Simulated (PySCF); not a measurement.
# BH3Cl− (SMILES [BH3-]Cl) at FCI/STO-6G

Aim: the energy change on altering one bond length of BH3Cl− at FCI/STO-6G, from 2 runs. The job is set up through a Python script.

Program for the calculation: PySCF 2.14.0.

9 further runs of the same task are left out: 1 that didn't finish, 8 set aside as unsound or not needed.

## 1. The system as given

BH3Cl− has 5 atoms, charge -1, and is taken as a singlet. SMILES: `[BH3-]Cl`. Geometry: relaxed at GFN2-xTB.

Bond lengths: B1–Cl2 1.873 Å, B1–H3 1.208 Å, B1–H4 1.208 Å, B1–H5 1.208 Å. Angles: Cl2–B1–H3 106.7°, Cl2–B1–H4 106.7°, Cl2–B1–H5 106.7°, H3–B1–H4 112.0°, H3–B1–H5 112.2°, H4–B1–H5 112.1°.

## 2. The energy at FCI/STO-6G

Input file job.py:

```python
# [BH3-]Cl
from pyscf import gto, scf, mcscf
from pyscf import fci

system = gto.Mole()
system.atom = [
    ('B', (0.082390, -0.047870, 0.135930)),
    ('Cl', (-0.845860, 0.496450, -1.396970)),
    ('H', (1.223080, -0.254620, -0.203070)),
    ('H', (-0.460100, -1.051350, 0.532730)),
    ('H', (0.000500, 0.857390, 0.931390)),
]
system.spin = 0
system.basis = 'sto-6g'
system.verbose = 3
system.charge = -1
system.max_memory = 1860
system.build()

myscf = scf.RHF(system)
myscf.conv_tol = 1e-10
myscf.kernel()
if not myscf.converged:
    myscf = myscf.newton().run(myscf.mo_coeff, myscf.mo_occ)

cas = mcscf.CASCI(myscf, myscf.mo_coeff.shape[-1] - 6, (system.nelec[0] - 6, system.nelec[1] - 6))  # full CI above the frozen core
cas.fcisolver = fci.direct_spin0.FCI(system)  # even spin states alone
cas.kernel()
print('<S^2> = %.4f' % cas.fcisolver.spin_square(cas.ci, cas.ncas, cas.nelecas)[0])
e_tot = cas.e_tot
print('E(%s) = %.9f' % ('FCI', e_tot))
```

Started as:

```bash
OMP_NUM_THREADS=1 python job.py
```

Standard output:

```text
converged SCF energy = -484.32419629745
CASCI E = -484.387977526508  E(CI) = -34.0918488753277  S^2 = 0.0000000
<S^2> = 0.0000
E(FCI) = -484.387977527
```

It took 1.8 s on 1 thread of Arm Neoverse V1, shared host; peak memory 0.14 GiB.

## 3. The distorted shape

Input file run.py:

```python
from pyscf import gto, scf, mcscf
from pyscf import fci

mol = gto.Mole()
mol.atom = '''
B        0.147904      -0.772099      -0.500456
Cl      -0.780346      -0.227779      -2.033356
H        1.288594      -0.978849      -0.839456
H       -0.394586      -1.775579      -0.103656
H        0.000500       0.857390       0.931390
'''
mol.verbose = 4
mol.charge = -1
mol.spin = 0
mol.basis = 'sto-6g'
mol.max_memory = 1860
mol.build()

mf = scf.RHF(mol)
mf.conv_tol = 1e-10
mf.kernel()
if not mf.converged:
    mf = mf.newton().run(mf.mo_coeff, mf.mo_occ)

cas = mcscf.CASCI(mf, mf.mo_coeff.shape[-1] - 6, (mol.nelec[0] - 6, mol.nelec[1] - 6))  # full CI above the frozen core
cas.fcisolver = fci.direct_spin0.FCI(mol)  # even spin states alone
cas.kernel()
print('<S^2> = %.4f' % cas.fcisolver.spin_square(cas.ci, cas.ncas, cas.nelecas)[0])
e_tot = cas.e_tot
print('E = %.10f Eh' % e_tot)
```

Started as:

```bash
OMP_NUM_THREADS=1 python run.py
```

Standard output:

```text
PySCF version 2.14.0

[INPUT] num. atoms = 5
[INPUT] num. electrons = 26
[INPUT] charge = -1
[INPUT] spin (= nelec alpha-beta = 2S) = 0
[INPUT] symmetry False subgroup None
[INPUT] Mole.unit = angstrom
[INPUT] Symbol           X                Y                Z      unit          X                Y                Z       unit  Magmom
[INPUT]  1 B      0.147904000000  -0.772099000000  -0.500456000000 AA    0.279498052728  -1.459055651051  -0.945724777395 Bohr   0.0
[INPUT]  2 Cl    -0.780346000000  -0.227779000000  -2.033356000000 AA   -1.474640222400  -0.430439926927  -3.842485953741 Bohr   0.0
[INPUT]  3 H      1.288594000000  -0.978849000000  -0.839456000000 AA    2.435089745758  -1.849756527304  -1.586341933623 Bohr   0.0
[INPUT]  4 H     -0.394586000000  -1.775579000000  -0.103656000000 AA   -0.745659472588  -3.355358022529  -0.195881451168 Bohr   0.0
[INPUT]  5 H      0.000500000000   0.857390000000   0.931390000000 AA    0.000944863062   1.620232281941   1.760072015159 Bohr   0.0

nuclear repulsion = 40.2013105442693
number of shells = 11
number of NR pGTOs = 102
number of NR cGTOs = 17
basis = sto-6g
ecp = {}

******** <class 'pyscf.scf.hf.RHF'> ********
method = RHF
initial guess = minao
damping factor = 0
level_shift factor = 0
DIIS = <class 'pyscf.scf.diis.CDIIS'>
diis_start_cycle = 1
diis_space = 8
diis_damp = 0
SCF conv_tol = 1e-10
SCF conv_tol_grad = None
SCF max_cycles = 50
direct_scf = True
direct_scf_tol = 1e-13
Set gradient conv threshold to 1e-05
Initial guess from minao.
init E= -483.638008890407
  HOMO = -0.177301598097543  LUMO = 0.129439302227789  gap/eV = 8.34685
cycle= 1 E= -484.096769192109  delta_E= -0.459  |g|= 0.229  |ddm|= 2.21
  HOMO = 0.0350070150451176  LUMO = 0.490016738014824  gap/eV = 12.38145
cycle= 2 E= -484.128958751002  delta_E= -0.0322  |g|= 0.0812  |ddm|= 0.536
  HOMO = 0.0210060022794987  LUMO = 0.520781108790244  gap/eV = 13.59957
cycle= 3 E= -484.132085780998  delta_E= -0.00313  |g|= 0.0231  |ddm|= 0.151
  HOMO = 0.0185023707531224  LUMO = 0.516603647098844  gap/eV = 13.55403
cycle= 4 E= -484.132445997083  delta_E= -0.00036  |g|= 0.0022  |ddm|= 0.0541
  HOMO = 0.0196881763023726  LUMO = 0.516851507447377  gap/eV = 13.52850
cycle= 5 E= -484.132450323766  delta_E= -4.33e-06  |g|= 0.000358  |ddm|= 0.00604
  HOMO = 0.0195698819437854  LUMO = 0.516931509124135  gap/eV = 13.53390
cycle= 6 E= -484.132450456938  delta_E= -1.33e-07  |g|= 5.11e-05  |ddm|= 0.00117
  HOMO = 0.0195888985583903  LUMO = 0.516921260020014  gap/eV = 13.53310
cycle= 7 E= -484.132450459349  delta_E= -2.41e-09  |g|= 4.81e-06  |ddm|= 0.00017
  HOMO = 0.0195861869440574  LUMO = 0.516922449379418  gap/eV = 13.53321
cycle= 8 E= -484.132450459369  delta_E= -1.94e-11  |g|= 1.05e-06  |ddm|= 1.31e-05
  HOMO = 0.0195866072924361  LUMO = 0.516922371792343  gap/eV = 13.53320
Extra cycle  E= -484.132450459369  delta_E= -5.68e-13  |g|= 4.14e-07  |ddm|= 2.52e-06
converged SCF energy = -484.132450459369

******** <class 'pyscf.mcscf.casci.CASCI'> ********
CAS (7e+7e, 11o), ncore = 6, nvir = 0
natorb = False
canonicalization = True
sorting_mo_energy = False
******** <class 'pyscf.fci.direct_spin0.FCISolver'> ********
max. cycles = 100
conv_tol = 1e-10
davidson only = False
linear dependence = 1e-14
level shift = 0.001
max iter space = 12
nroots = 1
pspace_size = 400
spin = None
Density matrix diagonal elements [1.99791161 1.98107422 1.98212676 1.98335446 1.99037353 1.99290296
 1.8036928  0.20807916 0.01739027 0.02176648 0.02132776]
CASCI converged
CASCI E = -484.243601298892  E(CI) = -32.8645659802027  S^2 = 0.0000000
<S^2> = 0.0000
E = -484.2436012989 Eh
```

It took 1.8 s on 1 thread of Arm Neoverse V1, shared host; peak memory 0.14 GiB.

## 4. What came out

Level: FCI/STO-6G, 6 core orbitals frozen.

| quantity | value |
| --- | --- |
| first shape: total energy | -484.38798 Eh |
| first shape: HOMO energy (Hartree–Fock orbitals) | -2.18 eV |
| first shape: LUMO energy (Hartree–Fock orbitals) | 20.90 eV |
| first shape: HOMO–LUMO gap (to an unbound level, set by the basis) | 23.08 eV |
| first shape: correlation energy (6 core orbitals frozen) | -63.8 mEh |
| distorted shape: total energy | -484.24360 Eh |
| distorted shape: HOMO energy (Hartree–Fock orbitals) | 0.53 eV |
| distorted shape: LUMO energy (Hartree–Fock orbitals) | 14.07 eV |
| distorted shape: HOMO–LUMO gap (to an unbound level, set by the basis) | 13.53 eV |
| distorted shape: correlation energy (6 core orbitals frozen) | -111.2 mEh |
| energy change with the B1–H5 bond stretched from 1.208 to 2.174 Å | 3.929 eV |

With the B1–H5 bond stretched from 1.208 to 2.174 Å the energy rises by 3.93 eV (91 kcal/mol). The first shape isn't relaxed at this level, so the change isn't measured from a minimum. The minimal basis adds a large error of its own. Mulliken charges (first shape) of the mean-field density run from -0.52 on Cl2 to +0.06 on B1; they depend strongly on the basis. Mulliken charges (distorted shape) of the mean-field density run from -0.46 on Cl2 to +0.16 on B1. The HOMO (distorted shape) lies at positive energy, 0.53 eV: the electron is unbound at this level or held by a compact basis; values depend on the basis.
